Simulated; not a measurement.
The B1–F2 bond of BF is stretched (multiplicity 1).


Cores are frozen in the correlated methods.

Run with an electronic-structure code (Gaussian orbitals). Each number belongs to the level named beside it.

Natural occupations of CASSCF(10,8)/cc-pVTZ:

```json
[
 {"R (Å)": "1.265", "occupations": "1.999 1.999 1.983 1.980 1.980 0.020 0.020 0.018"},
 {"R (Å)": "2.214", "occupations": "1.999 1.999 1.978 1.978 1.955 0.047 0.022 0.022"},
 {"R (Å)": "5.060", "occupations": "2.000 2.000 1.990 1.990 1.029 0.971 0.010 0.010"}
]
```

Question: Count the electrons that have left the 5 most occupied orbitals, and the effectively unpaired electrons Σ min(n, 2 − n).

Answer: 
- R = 1.265 Å: 0.06 electrons in the weakly occupied orbitals, 0.12 unpaired
- R = 2.214 Å: 0.09 electrons in the weakly occupied orbitals, 0.18 unpaired
- R = 5.060 Å: 0.99 electrons in the weakly occupied orbitals, 1.98 unpaired
Each bonding pair that breaks into one electron on either fragment adds two; pairs that stay whole add only the little that their own correlation moves into empty orbitals.

The program is a code for electronic structure.
